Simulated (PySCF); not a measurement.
A molecule has these computed properties:

```
Property                                                                                                  Result
-----------------------------------------------------------------------------------------------------  ---------
mean static polarisability (CAM-B3LYP/def2-TZVPD, PySCF; gas phase, geometry B3LYP-D3(BJ)/def2-TZVPD)  187 bohr³
mean static polarisability (PBE/def2-TZVPD, PySCF; gas phase, geometry B3LYP-D3(BJ)/def2-TZVPD)        197 bohr³
highest occupied level (B3LYP/def2-TZVPD, PySCF; gas phase, geometry B3LYP-D3(BJ)/def2-TZVPD)           -3.65 eV
highest occupied level (CAM-B3LYP/def2-TZVPD, PySCF; gas phase, geometry B3LYP-D3(BJ)/def2-TZVPD)       -4.61 eV
mean static polarisability (B3LYP/def2-TZVPD, PySCF; gas phase, geometry B3LYP-D3(BJ)/def2-TZVPD)      192 bohr³
orbital gap (PBE/def2-TZVPD, PySCF; gas phase, geometry B3LYP-D3(BJ)/def2-TZVPD)                         1.44 eV
highest occupied level (PBE/def2-TZVPD, PySCF; gas phase, geometry B3LYP-D3(BJ)/def2-TZVPD)             -3.23 eV
dipole moment (PBE/def2-TZVPD, PySCF; gas phase, geometry B3LYP-D3(BJ)/def2-TZVPD)                        0.00 D
orbital gap (CAM-B3LYP/def2-TZVPD, PySCF; gas phase, geometry B3LYP-D3(BJ)/def2-TZVPD)                   3.94 eV
```

**Question.** To which candidate do these values belong?
A) CH3Li cation (SMILES of the neutral parent [Li][CH3], charge +1, multiplicity 2)
B) CH3Li (SMILES [Li][CH3])
C) ClLi (SMILES [Li][Cl])
D) Li2 (SMILES [Li][Li])

**Answer.** D, Li2 (SMILES [Li][Li]). The others differ: ClLi (SMILES [Li][Cl]) has dipole moment 6.87 D (PBE/def2-TZVPD, PySCF; gas phase, geometry PBE0-D3(BJ)/def2-TZVPD) and mean static polarisability 26.4 bohr³ (CAM-B3LYP/def2-TZVPD, PySCF; gas phase, geometry PBE0-D3(BJ)/def2-TZVPD); the CH3Li cation (SMILES of the neutral parent [Li][CH3], charge +1, multiplicity 2) has mean static polarisability 15.9 bohr³ (B3LYP/def2-TZVPD, PySCF; gas phase, geometry ωB97X-D3(BJ)/def2-TZVPD) and mean static polarisability 16.3 bohr³ (PBE/def2-TZVPD, PySCF; gas phase, geometry ωB97X-D3(BJ)/def2-TZVPD); CH3Li (SMILES [Li][CH3]) has dipole moment 5.40 D (PBE/def2-TZVPD, PySCF) and mean static polarisability 38.8 bohr³ (B3LYP/def2-TZVPD, PySCF; gas phase, geometry PBE0-D3(BJ)/def2-TZVPD).
